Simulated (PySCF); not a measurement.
# One shape, several levels: BHO2 (oxoborinic acid)

Aim: a comparison of 6 runs (MP2/STO-3G, BCCD(T)/STO-3G, CCSDT/STO-3G, QCISD(T)/STO-3G, CISD/STO-3G, FCI/STO-3G) of BHO2 (oxoborinic acid). 

The calculation is run with PySCF 2.14.0.

## 1. The molecule

The species is BHO2 (4 atoms), meant as a singlet with charge 0. As SMILES, `O=BO`. The B2–O3 distance was set to 3.701 Å, away from the relaxed value. At this shape the atoms don't form one bonded unit as the SMILES string has it.

Bond lengths: O1–B2 1.210 Å, O3–H4 0.960 Å.

## 2. A single-point energy at MP2/STO-3G (run 1)

calc.py reads:

```python
from pyscf import gto, scf, mp

system = gto.M(
    atom='''
O   -3.788159   1.304693   0.680498
B   -2.656959   0.913193   0.500598
O    0.816700  -0.302000   0.108600
H    1.162300  -0.353500  -0.785700
''',
    charge=0,
    basis='sto-3g',
    max_memory=1860,
    verbose=3,
)

calc0 = scf.RHF(system)
calc0.conv_tol = 1e-10
calc0.kernel()
if not calc0.converged:
    calc0 = calc0.newton().run(calc0.mo_coeff, calc0.mo_occ)

pt = mp.MP2(calc0, frozen=3).run()
e_final = pt.e_tot
print(f'total energy: {e_final:.8f} hartree')
```

The run is started by

```
$ OMP_NUM_THREADS=1 python calc.py
```

Log:

```text
SCF not converged.
SCF energy = -172.234933051132
converged SCF energy = -172.243956256817
E(RMP2) = -172.653632079632  E_corr = -0.409675822814995
E(SCS-RMP2) = -172.698958526179  E_corr = -0.455002269362489
total energy: -172.65363208 hartree
```

It took 1.1 s on 1 thread of Arm Neoverse V1, shared host; peak memory 0.12 GiB.

## 3. The energy at BCCD(T)/STO-3G (run 2)

geometry.xyz reads:

```xyz
4

O     -3.788159     1.304693     0.680498
B     -2.656959     0.913193     0.500598
O      0.816700    -0.302000     0.108600
H      1.162300    -0.353500    -0.785700
```

job.py reads:

```python
from pyscf import gto, scf, cc
from pyscf.cc.bccd import bccd_kernel_

mol = gto.M(
    atom='geometry.xyz',
    charge=0,
    spin=0,
    verbose=3,
    max_memory=1860,
    basis='sto-3g',
)

myscf = scf.RHF(mol)
myscf.conv_tol = 1e-10
myscf.kernel()
if not myscf.converged:
    myscf = myscf.newton().run(myscf.mo_coeff, myscf.mo_occ)

mycc = cc.CCSD(myscf, frozen=3).run()
mycc = bccd_kernel_(mycc, diis=True)
e_t = mycc.ccsd_t()
e_tot = mycc.e_tot + e_t
print('E = %.10f Eh' % e_tot)
```

The run is started by

```
$ OMP_NUM_THREADS=1 python job.py
```

Log:

```text
SCF not converged.
SCF energy = -172.234933051132
converged SCF energy = -172.243956256817
E(CCSD) = -172.6695764500184  E_corr = -0.4256201932018956
BCCD loop starts.

[... 28 lines left out ...]
CCSD converged
[... 32 lines left out ...]
CCSD converged
[... 27 lines left out ...]
CCSD converged
[... 26 lines left out ...]
CCSD converged
[... 3 lines left out ...]
******** <class 'pyscf.cc.ccsd.CCSD'> ********
CC2 = 0
CCSD nocc = 8, nmo = 13
frozen orbitals 3
max_cycle = 50
direct = 0
conv_tol = 1e-07
conv_tol_normt = 1e-05
diis_space = 6
diis_start_cycle = 0
diis_start_energy_diff = 1e+09
Init E_corr(CCSD) = -0.43647881481202
cycle = 1  E_corr(CCSD) = -0.436474266220308  dE = 4.54859171e-06  norm(t1,t2) = 4.11354e-05
cycle = 2  E_corr(CCSD) = -0.436478077317003  dE = -3.81109669e-06  norm(t1,t2) = 1.61082e-05
cycle = 3  E_corr(CCSD) = -0.436476678719226  dE = 1.39859778e-06  norm(t1,t2) = 1.32143e-05
cycle = 4  E_corr(CCSD) = -0.436476682106071  dE = -3.38684558e-09  norm(t1,t2) = 1.76688e-06
CCSD converged
E(CCSD) = -172.6682986566848  E_corr = -0.4364766821060714
BCC iter:    4  E:    -172.668298656685  dE:   -8.945e-07  |t1|:    4.464e-06
CCSD(T) correction = -0.0246296754351813
E = -172.6929283321 Eh
```

Wall time 1.9 s (1 thread of Arm Neoverse V1, shared host); peak memory 0.12 GiB.

Runs 3 to 5 aren't shown in full; the table further down has their settings and results.

## 4. A single-point energy at FCI/STO-3G (run 6)

input.py reads:

```python
from pyscf import gto, mcscf
from pyscf import fci

molecule = gto.Mole()
molecule.atom = '''
O     -3.788159     1.304693     0.680498
B     -2.656959     0.913193     0.500598
O      0.816700    -0.302000     0.108600
H      1.162300    -0.353500    -0.785700
'''
molecule.basis = 'sto-3g'
molecule.spin = 0
molecule.max_memory = 1860
molecule.charge = 0
molecule.verbose = 3
molecule.build()

mf = molecule.RHF()
mf.conv_tol = 1e-10
mf.kernel()
if not mf.converged:
    mf = mf.newton().run(mf.mo_coeff, mf.mo_occ)

cas = mcscf.CASCI(mf, mf.mo_coeff.shape[-1] - 3, (molecule.nelec[0] - 3, molecule.nelec[1] - 3))  # full CI above the frozen core
cas.fcisolver = fci.direct_spin0.FCI(molecule)  # even spin states alone
cas.kernel()
print('<S^2> = %.4f' % cas.fcisolver.spin_square(cas.ci, cas.ncas, cas.nelecas)[0])
e_final = cas.e_tot
print('E = %.10f Eh' % e_final)
```

The run is started by

```
$ OMP_NUM_THREADS=1 python input.py
```

Log:

```text
SCF not converged.
SCF energy = -172.234933051132
converged SCF energy = -172.243956256817
CASCI E = -172.683902043456  E(CI) = -52.6480698902999  S^2 = 0.0000000
<S^2> = 0.0000
E = -172.6839020435 Eh
```

Wall time 51 s (1 thread of Arm Neoverse V1, shared host); peak memory 0.48 GiB.

## 5. All runs side by side

| run | level | energy (Eh) | dipole moment (D) of the reference | HOMO energy (eV) | LUMO energy (eV) | wall time |
| --- | --- | --- | --- | --- | --- | --- |
| 1 | MP2/STO-3G | -172.653632 | 3.60 | -5.23 | -0.58 | 1.1 s |
| 2 | BCCD(T)/STO-3G | -172.692928 | – | – | – | 1.9 s |
| 3 | CCSDT/STO-3G | -172.687146 | 3.60 | -5.23 | -0.58 | 2 s |
| 4 | QCISD(T)/STO-3G | -172.698170 | 3.60 | -5.23 | -0.58 | 1.3 s |
| 5 | CISD/STO-3G | -172.600321 | 3.60 | -5.23 | -0.58 | 1.1 s |
| 6 | FCI/STO-3G | -172.683902 | 3.60 | -5.23 | -0.58 | 51 s |

## 6. Results

| quantity | value |
| --- | --- |
| run 6: total energy | -172.68390 Eh |
| run 6: dipole moment (Hartree–Fock density) | 3.60 D |
| run 6: HOMO energy (Hartree–Fock orbitals) | -5.23 eV |
| run 6: LUMO energy (Hartree–Fock orbitals) | -0.58 eV |
| run 6: HOMO–LUMO gap (Hartree–Fock orbitals) | 4.65 eV |
| run 6: correlation energy (3 core orbitals frozen) | -439.9 mEh |

What this shows: Against full CI in this basis: MP2 +30.3 mEh; BCCD(T) -9.0 mEh; CCSDT -3.2 mEh; QCISD(T) -14.3 mEh; CISD +83.6 mEh. In runs 3, 4 the T1 diagnostic is large, so a single reference may not serve. In runs 1, 2, 3, 4, 5, 6 the basis is minimal, so dipoles, gaps and forces are rough. All runs together took 58 s, the longest 51 s.
